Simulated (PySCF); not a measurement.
# CH7AlSi: spin-spin couplings and electronic excitations at several levels of theory, part 2 of 2

PySCF 2.14.0. Atoms count from 0.

## 7. TDDFT and polarisability: LDA/def2-SVPD

What the job is given:

```
{"job": {"kind": "uv", "xc": "LDA", "basis": "def2-SVPD", "ip": true}, "charge": 0, "multiplicity": 1}
Al     1.629324     0.708356    -0.121324
C      0.183763    -0.602797    -0.209428
Si    -1.323037    -0.181532     0.828639
H      2.745275     0.589368     1.006805
H      1.676442     1.904091    -1.170112
H     -0.157430    -0.709051    -1.254718
H      0.548877    -1.587826     0.132286
H     -2.405408    -1.208183     0.708306
H     -1.894640     1.139677     0.413735
H     -0.948899    -0.074361     2.275056
```

With the program's defaults for keys left out, this is: TDDFT LDA/def2-SVPD, vertical, gas phase, core orbitals frozen in the response.

Log:

```text
coarse grid: 8680 points
cycle   1  E = -571.2242935489  dE = -1.749e-01  |g| = 5.218e-01  |ddm| = 3.201e+00
cycle   2  E = -571.0404203666  dE =  1.839e-01  |g| = 9.132e-01  |ddm| = 1.710e+00
cycle   3  E = -571.2964883260  dE = -2.561e-01  |g| = 9.854e-02  |ddm| = 1.251e+00
cycle   4  E = -571.3003929005  dE = -3.905e-03  |g| = 1.403e-02  |ddm| = 2.040e-01
cycle   5  E = -571.3004882502  dE = -9.535e-05  |g| = 2.910e-03  |ddm| = 3.587e-02
cycle   6  E = -571.3004919723  dE = -3.722e-06  |g| = 6.881e-04  |ddm| = 7.785e-03
final grid: 72632 points
cycle   7  E = -571.3792300691  dE = -8.741e-06  |g| = 2.442e-03  |ddm| = 3.302e-02
cycle   8  E = -571.3792264696  dE =  3.599e-06  |g| = 4.296e-03  |ddm| = 7.878e-03
cycle   9  E = -571.3792316757  dE = -5.206e-06  |g| = 4.781e-04  |ddm| = 5.016e-03
cycle  10  E = -571.3792317435  dE = -6.786e-08  |g| = 1.095e-04  |ddm| = 9.155e-04
cycle  11  E = -571.3792317479  dE = -4.398e-09  |g| = 1.493e-05  |ddm| = 2.038e-04
cycle  12  E = -571.3792317480  dE = -9.118e-11  |g| = 3.076e-06  |ddm| = 3.375e-05
converged SCF energy = -571.3792317480

Static polarisability (au): isotropic 75.888, principal 66.871 69.653 91.139

Singlet excitations
state   eV       nm        f      main configurations
  1   4.5667    271.5   0.01235   H->L 0.99
  2   4.7641    260.2   0.00001   H-1->L 1.00
  3   5.5788    222.2   0.00053   H-3->L 1.00
  4   5.6493    219.5   0.00223   H-2->L 0.99
  5   6.3408    195.5   0.00422   H->L+1 0.66, H-4->L 0.32
  6   6.4504    192.2   0.00400   H-1->L+1 0.95
  7   6.4589    192.0   0.12185   H-4->L 0.62, H->L+1 0.29
  8   6.9039    179.6   0.01601   H->L+2 0.95
  9   7.1939    172.3   0.06572   H-1->L+2 0.77
 10   7.3348    169.0   0.10753   H->L+3 0.62, H->L+4 0.26, H-2->L+1 0.10

Triplet excitations (Tamm-Dancoff, eV): 4.2991 4.4056 5.4708 5.5317
Vertical ionisation energy (delta-SCF) = 9.8393 eV
Vertical electron affinity (delta-SCF) = 0.2072 eV
```

Wall time 46 s (1 thread of Arm Neoverse V2, shared host); peak memory 0.5 GiB.

In short: HOMO -6.95 eV, LUMO -2.52 eV; lowest singlet 4.57 eV.

## 8. TDDFT and polarisability: PBE/def2-SVPD

Same as in step 7 but for these lines:

```diff
@@ -1,2 +1,2 @@
-{"job": {"kind": "uv", "xc": "LDA", "basis": "def2-SVPD", "ip": true}, "charge": 0, "multiplicity": 1}
+{"job": {"kind": "uv", "xc": "PBE", "basis": "def2-SVPD", "ip": true}, "charge": 0, "multiplicity": 1}
 Al     1.629324     0.708356    -0.121324
```

Method: TDDFT PBE/def2-SVPD, vertical, gas phase, core orbitals frozen in the response.

Log:

```text
coarse grid: 8680 points
cycle   1  E = -573.4867570075  dE = -1.844e-01  |g| = 5.105e-01  |ddm| = 3.230e+00
cycle   2  E = -573.3402733110  dE =  1.465e-01  |g| = 8.418e-01  |ddm| = 1.558e+00
cycle   3  E = -573.5565522910  dE = -2.163e-01  |g| = 1.007e-01  |ddm| = 1.118e+00
cycle   4  E = -573.5606220141  dE = -4.070e-03  |g| = 1.280e-02  |ddm| = 2.069e-01
cycle   5  E = -573.5606942991  dE = -7.228e-05  |g| = 3.411e-03  |ddm| = 3.182e-02
cycle   6  E = -573.5606988774  dE = -4.578e-06  |g| = 8.125e-04  |ddm| = 7.964e-03
final grid: 72632 points
cycle   7  E = -573.6603887833  dE = -5.510e-07  |g| = 7.811e-03  |ddm| = 3.834e-02
cycle   8  E = -573.6603417203  dE =  4.706e-05  |g| = 1.498e-02  |ddm| = 2.378e-02
cycle   9  E = -573.6604057454  dE = -6.403e-05  |g| = 3.009e-04  |ddm| = 1.638e-02
cycle  10  E = -573.6604057796  dE = -3.418e-08  |g| = 7.819e-05  |ddm| = 6.602e-04
cycle  11  E = -573.6604057819  dE = -2.269e-09  |g| = 1.309e-05  |ddm| = 1.549e-04
cycle  12  E = -573.6604057820  dE = -6.935e-11  |g| = 2.236e-06  |ddm| = 2.760e-05
converged SCF energy = -573.6604057820

Static polarisability (au): isotropic 73.858, principal 65.354 67.632 88.588

Singlet excitations
state   eV       nm        f      main configurations
  1   4.7098    263.2   0.01287   H->L 0.99
  2   4.9581    250.1   0.00001   H-1->L 1.00
  3   5.8220    213.0   0.00056   H-3->L 0.97
  4   5.8276    212.8   0.00338   H-2->L 0.96
  5   6.4280    192.9   0.02075   H->L+1 0.87, H-4->L 0.11
  6   6.5852    188.3   0.09676   H-4->L 0.84, H->L+1 0.09
  7   6.5975    187.9   0.00211   H-1->L+1 0.97
  8   6.9835    177.5   0.02166   H->L+2 0.96
  9   7.3198    169.4   0.14110   H->L+3 0.93
 10   7.3235    169.3   0.06200   H-1->L+2 0.76, H-1->L+3 0.08

Triplet excitations (Tamm-Dancoff, eV): 4.3866 4.5196 5.6302 5.7695
Vertical ionisation energy (delta-SCF) = 10.5159 eV
Vertical electron affinity (delta-SCF) = 0.1104 eV
```

Run time: 61 s. Hardware: 1 thread of Arm Neoverse V2, shared host; peak memory 0.5 GiB.

Key values: HOMO -6.88 eV, LUMO -2.27 eV; lowest singlet 4.71 eV.

## 9. Excited states and response: B3LYP/def2-SVPD

Same as in step 8 but for these lines:

```diff
@@ -1,2 +1,2 @@
-{"job": {"kind": "uv", "xc": "PBE", "basis": "def2-SVPD", "ip": true}, "charge": 0, "multiplicity": 1}
+{"job": {"kind": "uv", "xc": "B3LYP", "basis": "def2-SVPD", "ip": true}, "charge": 0, "multiplicity": 1}
 Al     1.629324     0.708356    -0.121324
```

With the program's defaults for keys left out, this is: TDDFT B3LYP/def2-SVPD, vertical, gas phase, core orbitals frozen in the response.

Log:

```text
coarse grid: 8680 points
cycle   1  E = -573.9488290145  dE = -2.181e-01  |g| = 4.209e-01  |ddm| = 3.172e+00
cycle   2  E = -573.9117009871  dE =  3.713e-02  |g| = 5.394e-01  |ddm| = 1.050e+00
cycle   3  E = -573.9955764839  dE = -8.388e-02  |g| = 5.500e-02  |ddm| = 6.507e-01
cycle   4  E = -573.9966825027  dE = -1.106e-03  |g| = 6.721e-03  |ddm| = 1.069e-01
cycle   5  E = -573.9966987922  dE = -1.629e-05  |g| = 1.754e-03  |ddm| = 1.552e-02
cycle   6  E = -573.9966999533  dE = -1.161e-06  |g| = 2.885e-04  |ddm| = 3.962e-03
final grid: 72632 points
cycle   7  E = -574.0749876760  dE = -6.797e-06  |g| = 2.798e-03  |ddm| = 3.224e-02
cycle   8  E = -574.0749850773  dE =  2.599e-06  |g| = 4.124e-03  |ddm| = 6.901e-03
cycle   9  E = -574.0749898273  dE = -4.750e-06  |g| = 8.003e-05  |ddm| = 4.331e-03
cycle  10  E = -574.0749898293  dE = -2.019e-09  |g| = 1.756e-05  |ddm| = 1.742e-04
cycle  11  E = -574.0749898295  dE = -1.195e-10  |g| = 5.531e-06  |ddm| = 4.802e-05
converged SCF energy = -574.0749898295

Static polarisability (au): isotropic 71.128, principal 63.368 65.848 84.169

Singlet excitations
state   eV       nm        f      main configurations
  1   5.0906    243.6   0.01120   H->L 0.99
  2   5.3322    232.5   0.00001   H-1->L 1.00
  3   6.5001    190.7   0.00911   H-2->L 0.98
  4   6.6644    186.0   0.00076   H-3->L 0.99
  5   6.8732    180.4   0.05465   H->L+1 0.96
  6   7.2880    170.1   0.00439   H-1->L+1 0.97
  7   7.3359    169.0   0.07375   H-4->L 0.90
  8   7.4580    166.2   0.05564   H->L+2 0.90
  9   7.8122    158.7   0.17080   H->L+3 0.86
 10   7.9248    156.5   0.15431   H-1->L+2 0.73, H-1->L+3 0.16

Triplet excitations (Tamm-Dancoff, eV): 4.7730 4.8937 6.2612 6.4722
Vertical ionisation energy (delta-SCF) = 10.0407 eV
Vertical electron affinity (delta-SCF) = -0.0252 eV
```

It took 50 s on 1 thread of Arm Neoverse V2, shared host; peak memory 0.58 GiB.

In short: HOMO -7.88 eV, LUMO -1.71 eV; lowest singlet 5.09 eV.

## 10. Excited states and response: PBE0/def2-SVPD

Same as in step 9 but for these lines:

```diff
@@ -1,2 +1,2 @@
-{"job": {"kind": "uv", "xc": "B3LYP", "basis": "def2-SVPD", "ip": true}, "charge": 0, "multiplicity": 1}
+{"job": {"kind": "uv", "xc": "PBE0", "basis": "def2-SVPD", "ip": true}, "charge": 0, "multiplicity": 1}
 Al     1.629324     0.708356    -0.121324
```

Method: TDDFT PBE0/def2-SVPD, vertical, gas phase, core orbitals frozen in the response.

Log:

```text
coarse grid: 8680 points
cycle   1  E = -573.6207961407  dE = -2.320e-01  |g| = 3.612e-01  |ddm| = 3.076e+00
cycle   2  E = -573.6035139102  dE =  1.728e-02  |g| = 4.273e-01  |ddm| = 8.865e-01
cycle   3  E = -573.6554358625  dE = -5.192e-02  |g| = 4.050e-02  |ddm| = 5.130e-01
cycle   4  E = -573.6560225469  dE = -5.867e-04  |g| = 5.232e-03  |ddm| = 8.209e-02
cycle   5  E = -573.6560328267  dE = -1.028e-05  |g| = 1.056e-03  |ddm| = 1.305e-02
cycle   6  E = -573.6560332386  dE = -4.119e-07  |g| = 2.248e-04  |ddm| = 2.651e-03
final grid: 72632 points
cycle   7  E = -573.7310800825  dE = -5.150e-06  |g| = 4.266e-03  |ddm| = 2.584e-02
cycle   8  E = -573.7310756748  dE =  4.408e-06  |g| = 5.814e-03  |ddm| = 1.033e-02
cycle   9  E = -573.7310851067  dE = -9.432e-06  |g| = 8.044e-05  |ddm| = 6.166e-03
cycle  10  E = -573.7310851090  dE = -2.361e-09  |g| = 3.027e-05  |ddm| = 2.033e-04
cycle  11  E = -573.7310851093  dE = -3.306e-10  |g| = 7.345e-06  |ddm| = 6.885e-05
converged SCF energy = -573.7310851093

Static polarisability (au): isotropic 70.760, principal 63.204 65.338 83.739

Singlet excitations
state   eV       nm        f      main configurations
  1   5.2143    237.8   0.01144   H->L 0.98
  2   5.3809    230.4   0.00002   H-1->L 1.00
  3   6.6839    185.5   0.00972   H-2->L 0.98
  4   6.8387    181.3   0.00071   H-3->L 0.99
  5   7.0379    176.2   0.06049   H->L+1 0.96
  6   7.4412    166.6   0.00530   H-1->L+1 0.95
  7   7.5321    164.6   0.09744   H-4->L 0.91
  8   7.6494    162.1   0.03304   H->L+2 0.93
  9   8.0206    154.6   0.16084   H->L+3 0.82, H-2->L+1 0.09
 10   8.0814    153.4   0.16242   H-1->L+2 0.67, H->L+5 0.15, H-1->L+3 0.12

Triplet excitations (Tamm-Dancoff, eV): 4.8384 4.8657 6.4021 6.6034
Vertical ionisation energy (delta-SCF) = 10.0511 eV
Vertical electron affinity (delta-SCF) = 0.0321 eV
```

Run time: 56 s. Hardware: 1 thread of Arm Neoverse V2, shared host; peak memory 0.58 GiB.

This run: HOMO -8.10 eV, LUMO -1.50 eV; lowest singlet 5.21 eV.

## 11. Ultraviolet spectrum: BHandHLYP/def2-SVPD

Same as in step 10 but for these lines:

```diff
@@ -1,2 +1,2 @@
-{"job": {"kind": "uv", "xc": "PBE0", "basis": "def2-SVPD", "ip": true}, "charge": 0, "multiplicity": 1}
+{"job": {"kind": "uv", "xc": "BHandHLYP", "basis": "def2-SVPD", "ip": true}, "charge": 0, "multiplicity": 1}
 Al     1.629324     0.708356    -0.121324
```

Level: TDDFT BHandHLYP/def2-SVPD, vertical, gas phase, core orbitals frozen in the response.

Log:

```text
coarse grid: 8680 points
cycle   1  E = -573.9227225888  dE = -2.523e-01  |g| = 2.959e-01  |ddm| = 3.010e+00
cycle   2  E = -573.9338167645  dE = -1.109e-02  |g| = 2.290e-01  |ddm| = 6.294e-01
cycle   3  E = -573.9482265471  dE = -1.441e-02  |g| = 3.780e-02  |ddm| = 2.854e-01
cycle   4  E = -573.9486814416  dE = -4.549e-04  |g| = 4.827e-03  |ddm| = 7.914e-02
cycle   5  E = -573.9486900252  dE = -8.584e-06  |g| = 8.066e-04  |ddm| = 1.169e-02
final grid: 72632 points
cycle   6  E = -573.9990690111  dE = -3.932e-06  |g| = 1.440e-03  |ddm| = 2.075e-02
cycle   7  E = -573.9990691065  dE = -9.537e-08  |g| = 1.358e-03  |ddm| = 3.420e-03
cycle   8  E = -573.9990696190  dE = -5.125e-07  |g| = 8.825e-05  |ddm| = 1.535e-03
cycle   9  E = -573.9990696217  dE = -2.725e-09  |g| = 2.804e-05  |ddm| = 2.051e-04
cycle  10  E = -573.9990696221  dE = -3.593e-10  |g| = 3.879e-06  |ddm| = 6.216e-05
converged SCF energy = -573.9990696221

Static polarisability (au): isotropic 68.073, principal 61.192 63.518 79.508

Singlet excitations
state   eV       nm        f      main configurations
  1   5.6201    220.6   0.01034   H->L 0.96
  2   5.7813    214.5   0.00002   H-1->L 0.98
  3   7.3844    167.9   0.01946   H-2->L 0.92
  4   7.4499    166.4   0.08520   H->L+1 0.86, H->L+2 0.10
  5   7.7622    159.7   0.00125   H-3->L 0.93
  6   8.0674    153.7   0.01408   H-1->L+1 0.78, H-1->L+2 0.09
  7   8.1210    152.7   0.02905   H->L+3 0.81
  8   8.4327    147.0   0.14409   H-4->L 0.79
  9   8.5020    145.8   0.12773   H-1->L+2 0.65, H-1->L+1 0.11
 10   8.5122    145.7   0.16287   H->L+2 0.58, H-2->L+1 0.08

Triplet excitations (Tamm-Dancoff, eV): 5.2452 5.2545 6.9056 7.1027
Vertical ionisation energy (delta-SCF) = 10.1464 eV
```

Wall time 25 s (1 thread of Arm Neoverse V2, shared host); peak memory 0.57 GiB.

This run: HOMO -9.23 eV, LUMO -0.72 eV; lowest singlet 5.62 eV.

## 12. Excited states and response: CAM-B3LYP/def2-SVPD

Same as in step 11 but for these lines:

```diff
@@ -1,2 +1,2 @@
-{"job": {"kind": "uv", "xc": "BHandHLYP", "basis": "def2-SVPD", "ip": true}, "charge": 0, "multiplicity": 1}
+{"job": {"kind": "uv", "xc": "CAM-B3LYP", "basis": "def2-SVPD", "ip": true}, "charge": 0, "multiplicity": 1}
 Al     1.629324     0.708356    -0.121324
```

With the program's defaults for keys left out, this is: TDDFT CAM-B3LYP/def2-SVPD, vertical, gas phase, core orbitals frozen in the response.

Log:

```text
coarse grid: 8680 points
cycle   1  E = -573.8953978937  dE = -2.394e-01  |g| = 3.198e-01  |ddm| = 3.077e+00
cycle   2  E = -573.9036427306  dE = -8.245e-03  |g| = 2.754e-01  |ddm| = 6.258e-01
cycle   3  E = -573.9240566877  dE = -2.041e-02  |g| = 3.615e-02  |ddm| = 3.187e-01
cycle   4  E = -573.9244889135  dE = -4.322e-04  |g| = 5.819e-03  |ddm| = 7.854e-02
cycle   5  E = -573.9245015908  dE = -1.268e-05  |g| = 1.027e-03  |ddm| = 1.512e-02
cycle   6  E = -573.9245020372  dE = -4.464e-07  |g| = 2.206e-04  |ddm| = 2.927e-03
final grid: 72632 points
cycle   7  E = -574.0037073211  dE = -5.945e-06  |g| = 1.681e-03  |ddm| = 1.825e-02
cycle   8  E = -574.0037072756  dE =  4.552e-08  |g| = 1.737e-03  |ddm| = 3.717e-03
cycle   9  E = -574.0037080792  dE = -8.036e-07  |g| = 5.888e-05  |ddm| = 1.752e-03
cycle  10  E = -574.0037080808  dE = -1.571e-09  |g| = 1.152e-05  |ddm| = 1.776e-04
cycle  11  E = -574.0037080809  dE = -9.004e-11  |g| = 2.422e-06  |ddm| = 4.454e-05
converged SCF energy = -574.0037080809

Static polarisability (au): isotropic 69.906, principal 62.648 65.164 81.907

Singlet excitations
state   eV       nm        f      main configurations
  1   5.3646    231.1   0.00939   H->L 0.95
  2   5.5081    225.1   0.00002   H-1->L 0.98
  3   7.0970    174.7   0.01534   H-2->L 0.91
  4   7.2438    171.2   0.07233   H->L+1 0.85, H->L+2 0.11
  5   7.4544    166.3   0.00122   H-3->L 0.92
  6   7.8440    158.1   0.01120   H-1->L+1 0.74, H-1->L+2 0.12
  7   7.8847    157.2   0.01935   H->L+3 0.79
  8   8.2042    151.1   0.15508   H-4->L 0.77
  9   8.2493    150.3   0.14242   H-1->L+2 0.72, H-1->L+1 0.14
 10   8.3185    149.0   0.10749   H->L+2 0.51, H-2->L+1 0.20

Triplet excitations (Tamm-Dancoff, eV): 5.0101 5.0179 6.7307 6.8364
Vertical ionisation energy (delta-SCF) = 10.2279 eV
Vertical electron affinity (delta-SCF) = -0.1147 eV
```

Wall time 43 s (1 thread of Arm Neoverse V2, shared host); peak memory 0.6 GiB.

Key values: HOMO -9.43 eV, LUMO -0.57 eV; lowest singlet 5.36 eV.

## 13. Run by run: spin-spin couplings

Couplings (Hz), each a mean over the pairs like the one named, with basis size and wall time:

```tsv
run	Al0–H3	Si2–H7	C1–H5	Al0–C1	H3–H4	C1–Si2	C1–H3	functions	time
B3LYP/def2-TZVP	226.8	-163.7	118.5	63.5	34.5	-30.5	17.5	147	10 s
B3LYP/cc-pVTZ	218.1	-151.8	112.4	61.2	33.8	-26.7	15.9	196	15 s
B3LYP/6-31G*	230.3	-176.7	134.0	81.1	34.8	-45.1	16.0	64	3.5 s
```

## 14. Run by run: electronic excitations

Excitations and ground-state properties, with basis size and wall time:

```tsv
run	lowest singlet (eV)	brightest (eV)	f	gap (eV)	α (Å³)	μ (D)	functions	time
HF/def2-SVPD	6.39	9.33	0.254	12.26	9.60	1.02	124	5.2 s
LDA/def2-SVPD	4.57	6.46	0.122	4.43	11.25	1.00	124	46 s
PBE/def2-SVPD	4.71	7.32	0.141	4.61	10.94	1.02	124	61 s
B3LYP/def2-SVPD	5.09	7.81	0.171	6.17	10.54	1.00	124	50 s
PBE0/def2-SVPD	5.21	8.08	0.162	6.60	10.49	1.01	124	56 s
BHandHLYP/def2-SVPD	5.62	8.51	0.163	8.51	10.09	0.99	124	25 s
CAM-B3LYP/def2-SVPD	5.36	8.20	0.155	8.86	10.36	0.99	124	43 s
```

## 15. Outcome

What follows sums up all 2 parts.

| quantity | value |
| --- | --- |
| rotational constants (main isotopes) | 18.80, 2.88, 2.72 GHz |
| largest coupling of the table (B3LYP/def2-TZVP) | 1J(Al,H) Al0–H3, 226.8 Hz |
| lowest singlet (HF/def2-SVPD) | 6.39 eV (194 nm), f = 0.011 |
| brightest single state of those computed | state 9, 9.33 eV, f = 0.254 |
| lowest triplet | 5.57 eV |
| vertical ionisation energy (ΔSCF) | 9.47 eV |
| range of J(Al0,H3), mean over like pairs | 218.1 to 230.3 Hz |
| range of the lowest singlet | 4.57 to 6.39 eV |

In words: Single values in the summary come from the first run of each kind that ended normally (B3LYP/def2-TZVP; HF/def2-SVPD), which need not be the best level. Over 20 steps the energy fell by 0.165 eV; of the close pairs, Si2–H7 changed most, 1.436 to 1.497 Å. No frequency check was run at this level, so the end point may be a saddle. Of the pairs tabulated at B3LYP/def2-TZVP, Al0–H3 (mean over like pairs) couples most strongly (226.8 Hz; Fermi contact 228.5 Hz). The first singlet state (HOMO→LUMO 0.86) lies at 6.39 eV and is weak; of the 10 states computed, the strongest absorption comes from state 9 at 9.33 eV (the last state computed is bright too, and its partners may lie past the list). The lowest triplet lies 0.81 eV below the lowest singlet (triplets in Tamm-Dancoff, singlets in full TDDFT). At HF/def2-SVPD, the highest states lie near or above the ionisation energy, where they hang on the basis. ΔSCF puts the ionisation energy at 9.47 eV, 1.58 eV below −ε(HOMO). The coupling Al0–H3, as a mean over pairs of its kind, runs from 218.1 Hz (B3LYP/cc-pVTZ) to 230.3 Hz (B3LYP/6-31G*). The lowest singlet runs from 4.57 eV (LDA/def2-SVPD) to 6.39 eV (HF/def2-SVPD), while the orbital gap spans 4.43 to 12.26 eV: the excitation energy moves far less from run to run than the orbital gap does. The lowest state need not be the same one in every run. The runs solved for a few states only, so the brightest column depends on that window. Couplings from bases without tight functions are rough.
